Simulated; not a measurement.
Molecule: fluorosilane, sum formula SiH3F, net charge 0, singlet state. SMILES: F[SiH3]
Coordinates optimised at B3LYP-D3(BJ)/def2-TZVP:
```xyz
5

Si    -0.4984     0.0049     0.0640
F      1.0946    -0.0107    -0.1405
H     -0.9841     1.3772    -0.1865
H     -1.0980    -0.9433    -0.8970
H     -0.7911    -0.4059     1.4523
```

Quantity: atomisation energy (electronic, to ground-state atoms), in kcal/mol. Cores are frozen in the correlated levels unless marked. Open shells are spin-unrestricted. Spin-orbit coupling is left out. No relativistic terms. The coupled-cluster limit lacks core correlation, which all-electron functionals hold. Basis-set limits of correlation are two-point, X^-3; Hartree-Fock from the larger set (for Q and 5 zeta extrapolated as (X+1)exp(-9√X)). The bracket is a focal-point correction in the basis named.

| level | program | atomisation energy (kcal/mol) | minus last row |
|---|---|---|---|
| HF/cc-pV(T+d)Z | unnamed code | 294.1 | -89.0 |
| HF/def2-TZVPPD | unnamed code | 295.0 | -88.1 |
| r2SCAN-D3(BJ)/def2-TZVPD | unnamed code + dftd3 | 378.1 | -5.0 |
| PBE0-D3(BJ)/def2-TZVPD | unnamed code + dftd3 | 371.0 | -12.1 |
| BHLYP-D3(BJ)/def2-TZVPD | unnamed code + dftd3 | 373.3 | -9.8 |
| r2SCANh-D4/def2-TZVPD | unnamed code + dftd4 | 376.2 | -6.9 |
| MP2/def2-TZVPPD | unnamed code | 376.3 | -6.8 |
| RI-MP2/def2-TZVPPD | unnamed code | 376.3 | -6.8 |
| RI-MP2/def2-QZVPPD | unnamed code | 382.0 | -1.1 |
| CCSD(T)/cc-pV(T+d)Z | unnamed code | 372.1 | -11.0 |
| CCSDT/cc-pV(D+d)Z | unnamed code | 347.9 | -35.2 |
| RI-MP2/CBS(def2-TZVPPD,def2-QZVPPD)+[CCSD(T)-MP2]/def2-SVPD | unnamed code | 383.0 | -0.1 |
| RI-MP2/CBS(def2-TZVPPD,def2-QZVPPD)+[CCSD(T)-MP2]/def2-TZVPPD | unnamed code | 382.7 | -0.4 |
| CCSD(T)/CBS(cc-pV(T+d)Z,cc-pV(Q+d)Z) | unnamed code | 383.5 | 0.4 |
| CCSD(T)/CBS(cc-pV(Q+d)Z,cc-pV(5+d)Z) | unnamed code | 383.1 | 0.0 |
